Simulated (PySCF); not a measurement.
Open-shell species derived from `Cc1c(F)c1=O`. All by UKS B3LYP (pcH-1 on C F H O) in PySCF, non-relativistic with spin–orbit coupling as a perturbation, on GFN2-xTB geometries; isolated species, one conformer each; SCF stability not tested; anions may not bind their extra electron in the gas phase; [CH2]c1c(F)c1=O is twisted by about 14° about a bond between low-coordinate atoms. Couplings are magnitudes for isotopes of over 50 % abundance, averaged over nuclei equivalent by connectivity (but not across a short bond from an atom whose three angles sum to over 350°); populations are Mulliken's. A GFN2-xTB geometry isn't a minimum of the functional, and hyperfine couplings can be far from their values at a DFT geometry, by a factor of two or more for some ions and for spin on atoms past the first row.

```tsv
species	change	⟨S²⟩	g1	g2	g3	largest spin population on	largest couplings
[CH2]c1c(F)c1=O	H removed from sp3 C	0.768	2.0026	2.0038	2.0054	carbon bonded to C and 2 H (0.68)	1 × 19F 95 MHz, 1 × 1H 38 MHz, 1 × 1H 36 MHz
CC1=C(F)[C]1[O-] (charge -1 and doublet state)	electron added	0.754	2.0019	2.0038	2.0046	carbon bonded to 2 C and F (0.58)	1 × 19F 549 MHz, 3 × 1H 21 MHz
```

(1) Predict the same entries for `C[C+]1[C](F)C1=O` [radical] (charge +1) (electron removed).

(2) Which has the highest and which the lowest g_iso, and which the widest g anisotropy?

(3) How many first-order lines does each doublet give under fast tumbling, over what width, and where is its centre at 9.5 GHz?

Answers

(1) ⟨S²⟩: 0.756; g1: 2.0010; g2: 2.0047; g3: 2.0076; largest spin population on: oxygen bonded to C (0.57); largest couplings: 1 × 19F 135 MHz, 3 × 1H 22 MHz. The largest Mulliken spin populations are on O6 (+0.57), C3 (+0.17) and C2 (+0.17). Three atoms exceed +0.15. (Numbering: [CH3:1][C+:2]1[C:3]([F:4])[C:5]1=[O:6] (hydrogens: H7, H8, H9 on C1).)

(2) Highest: C[C+]1[C](F)C1=O (charge +1 and doublet state) (2.0044, largest spin population on oxygen bonded to C). Lowest: CC1=C(F)[C]1[O-] (charge -1 and doublet state) (2.0034, largest spin population on carbon bonded to 2 C and F). Widest: C[C+]1[C](F)C1=O (charge +1 and doublet state), g3 − g1 = 0.0066, which alone would spread the powder pattern at 94 GHz over 11.0 mT.

(3) 
```
                                       species  lines  width (mT)  centre (mT)
C[C+]1[C](F)C1=O (charge +1 and doublet state)      8         7.2       338.63
                               [CH2]c1c(F)c1=O      8         6.1       338.71
CC1=C(F)[C]1[O-] (charge -1 and doublet state)      8        21.8       338.80
```

Splittings under 0.05 mT aren't counted.

Means can hide wide spreads in the frozen geometry: C[C+]1[C](F)C1=O (charge +1 and doublet state), 3 × 1H from -5 to 72 MHz (mean 22); CC1=C(F)[C]1[O-] (charge -1 and doublet state), 3 × 1H from 0 to 38 MHz (mean 21). The drawing needn't show where the spin sits: the atom drawn as the radical centre holds a spin population of 0.17 in C[C+]1[C](F)C1=O (charge +1 and doublet state) and 0.04 in CC1=C(F)[C]1[O-] (charge -1 and doublet state).

Time and hardware: 3 timed runs behind this (inputs of 8 to 9 atoms) needed 16 to 24 s of wall time each, on one thread of various AMD EPYC and Arm Neoverse processors. The hosts were shared with other jobs.
